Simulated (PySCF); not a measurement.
**AlH3 (SMILES [H][Al]([H])[H]): levels of theory compared**

Wanted: a comparison of 4 runs (UPBE0/6-31G, wB97X-V/6-31G, NEVPT2(2,2)/6-31G, QCISD(T)/6-31G) of AlH3. Input form: a Python script.

The calculation is run with PySCF 2.14.0.

2 further runs of the same task are left out: 2 set aside as unsound or not needed.

## Step 1: Starting point

AlH3 has 4 atoms, charge 0, and is taken as a singlet. As SMILES, `[H][Al]([H])[H]`. The Al1–H2 distance was set to 1.864 Å, away from the relaxed value.

Bond lengths: Al1–H3 1.553 Å, Al1–H4 1.553 Å. Angles: H3–Al1–H4 120.0°.

## Step 2: The energy at UPBE0/6-31G (run 1)

File mol.xyz:

```xyz
4

Al    -0.310508     0.006079    -0.002898
H      1.552650    -0.030520     0.014610
H     -1.060308     1.365939    -0.022038
H     -1.113328    -1.323201     0.001562
```

File job.py:

```python
from pyscf import gto, dft

mol = gto.M(
    atom='mol.xyz',
    basis='6-31g',
    spin=0,
    verbose=3,
    max_memory=1860,
)

ks = dft.UKS(mol, xc='pbe0')
ks.conv_tol = 1e-10
ks.grids.level = 5
ks.kernel()
if not ks.converged:
    ks = ks.newton().run(ks.mo_coeff, ks.mo_occ)
for _ in range(3):
    mo, _, stable, _ = ks.stability(return_status=True)
    if stable:
        break
    ks.kernel(ks.make_rdm1(mo, ks.mo_occ))

energy = ks.e_tot
print(f'total energy: {energy:.8f} hartree')
```

Launch:

```console
OMP_NUM_THREADS=1 python job.py
```

What it wrote:

```text
converged SCF energy = -244.022277905178  <S^2> = 9.6456176e-13  2S+1 = 1
<class 'pyscf.dft.uks.UKS'> wavefunction is stable in the internal stability analysis
total energy: -244.02227791 hartree
```

Wall time 3.6 s (1 thread of AMD EPYC 9R45 (Zen 5), shared host); peak memory 0.3 GiB.

## Step 3: The energy at wB97X-V/6-31G (run 2)

File job.py:

```python
from pyscf import gto, dft

molecule = gto.Mole()
molecule.atom = [
    ('Al', (-0.310508, 0.006079, -0.002898)),
    ('H', (1.552650, -0.030520, 0.014610)),
    ('H', (-1.060308, 1.365939, -0.022038)),
    ('H', (-1.113328, -1.323201, 0.001562)),
]
molecule.basis = '6-31g'
molecule.spin = 0
molecule.verbose = 3
molecule.max_memory = 1860
molecule.build()

mf = dft.RKS(molecule)
mf.xc = 'wb97x-v'
mf.grids.level = 5
mf.conv_tol = 1e-10
mf.nlcgrids.level = 1
mf.kernel()
if not mf.converged:
    mf = mf.newton().run(mf.mo_coeff, mf.mo_occ)

energy = mf.e_tot
print('E = %.10f Eh' % energy)
```

Launch:

```console
OMP_NUM_THREADS=1 python job.py
```

What it wrote:

```text
converged SCF energy = -244.101027002071
E = -244.1010270021 Eh
```

Run time: 5.4 s. Hardware: 1 thread of AMD EPYC 9R45 (Zen 5), shared host; peak memory 0.18 GiB.

Run 3 isn't shown in full; the table further down has it.

## Step 4: The energy at QCISD(T)/6-31G (run 4)

File calc.py:

```python
from pyscf import gto, scf, cc

mol = gto.Mole()
mol.atom = '''
Al    -0.586775     0.011488    -0.005476
H      2.934083    -0.057674     0.027609
H     -2.003692     2.581251    -0.041646
H     -2.103885    -2.500487     0.002952
'''
mol.verbose = 3
mol.unit = 'bohr'
mol.max_memory = 1860
mol.charge = 0
mol.basis = '6-31g'
mol.build()

hf = scf.RHF(mol)
hf.conv_tol = 1e-10
hf.kernel()
if not hf.converged:
    hf = hf.newton().run(hf.mo_coeff, hf.mo_occ)

mycc = cc.QCISD(hf, frozen=5)
mycc.kernel()
e_t = mycc.qcisd_t()
etot = mycc.e_tot + e_t
print('E = %.10f Eh' % etot)
```

Launch:

```console
OMP_NUM_THREADS=1 python calc.py
```

What it wrote:

```text
converged SCF energy = -243.57428469936
E(QCISD) = -243.6363598683227  E_corr = -0.06207516896266436
QCISD(T) correction = -0.00069285338734522
E = -243.6370527217 Eh
```

Run time: 0.34 s. Hardware: 1 thread of AMD EPYC 9R45 (Zen 5), shared host; peak memory 0.1 GiB.

## Step 5: The series

```csv
run,level,follow instability,nlc grid,energy (Eh),dipole moment (D) of the reference,HOMO energy (eV),LUMO energy (eV),wall time
1,UPBE0/6-31G,yes,–,-244.022278,0.62,-8.15,-1.96,3.6 s
2,wB97X-V/6-31G,–,1,-244.101027,0.65,-10.52,-0.03,5.4 s
3,"NEVPT2(2,2)/6-31G",–,–,-243.626153,0.72,-10.94,0.66,0.44 s
4,QCISD(T)/6-31G,–,–,-243.637053,0.72,-10.94,0.66,0.34 s
```

## Step 6: What came out

```
                                          quantity          value
                               run 4: total energy  -243.63705 Eh
       run 4: dipole moment (Hartree–Fock density)         0.72 D
        run 4: HOMO energy (Hartree–Fock orbitals)      -10.94 eV
        run 4: LUMO energy (Hartree–Fock orbitals)        0.66 eV
      run 4: HOMO–LUMO gap (Hartree–Fock orbitals)       11.60 eV
run 4: correlation energy (5 core orbitals frozen)      -62.8 mEh
                             run 4: (T) correction      -0.69 mEh
                              run 4: T1 diagnostic          0.011
```

Totals of different functionals can't be ranked against each other. All runs together took 9.8 s, the longest 5.4 s.
